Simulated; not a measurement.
A run for the program: U-CCSD(T)/cc-pVTZ on N2, a point of a bond scan (R = 1.091 Å).

Input:
```yaml
crystal:
  periodic: [false, false, false]
  atoms:
    - {symbol: N, position_ang: [-0.00000000, -0.00000000, -0.54544860]}
    - {symbol: N, position_ang: [0.00000000, 0.00000000, 0.54544860]}
basis:
  gaussian:
    orbitals: cc-pVTZ
correlation: {method: ccsd_t, electrons: outside_noble_gas}
scf: {omitted_lower_state_checks: [cluster_reference]}
magnetization: {spin_polarized: true, initial_magnetization: 0}
```

The log:

```
Functional definition: HF
[...]
these checks for a lower state are left out or cut short: cluster_reference
integrals: 0.04 GiB planned
365 factors; integrals over basis functions are off by at most 9.2e-4 eV
mean field: 0.08 GiB planned
mean field evaluation 1: about -2965.3256 eV, gradient 7.6e0 eV
mean field evaluation 2: about -2965.3329 eV, gradient 7.6e0 eV
mean field evaluation 4: about -2965.6233 eV, gradient 2.7e-1 eV
mean field evaluation 8: about -2965.6237 eV, gradient 5.0e-4 eV
mean field evaluation 16: about -2965.2311 eV, gradient 2.3e0 eV
mean field -2965.62372930 eV, -108.9846618797 hartree, gradient 1.5e-6 eV, S^2 0.000000; 2 other end points of the search recorded, 0 dependent functions left out
2 core orbitals not correlated
reference -2965.62372930 eV, -108.9846618797 hartree; 5, 5 occupied and 53, 53 virtual orbitals, 365 factors
second order -10.11829817 eV of doubles, -0.00000000 eV of singles
coupled cluster: 0.14 GiB planned
cycle   1  -9.66638425 eV  change    4.5e-1 eV  update   8.0e-2
cycle   2  -10.02450002 eV  change   -3.6e-1 eV  update   2.4e-2
cycle   3  -10.08200962 eV  change   -5.8e-2 eV  update   9.4e-3
cycle   4  -10.08432256 eV  change   -2.3e-3 eV  update   2.2e-3
cycle   5  -10.08457895 eV  change   -2.6e-4 eV  update   4.9e-4
cycle   6  -10.08455401 eV  change    2.5e-5 eV  update   1.1e-4
cycle   7  -10.08463400 eV  change   -8.0e-5 eV  update   2.2e-5
cycle   8  -10.08462252 eV  change    1.1e-5 eV  update   3.9e-6
cycle   9  -10.08462036 eV  change    2.2e-6 eV  update   7.2e-7
perturbative correction -0.49597147 eV, -0.0182266154 hartree
Total energy: -2976.20432113 eV, -109.3734914577 hartree
Checks for a lower state left out: cluster_reference
```

Self-consistency was reached.

Cost: about 3 core-seconds (a rough figure).
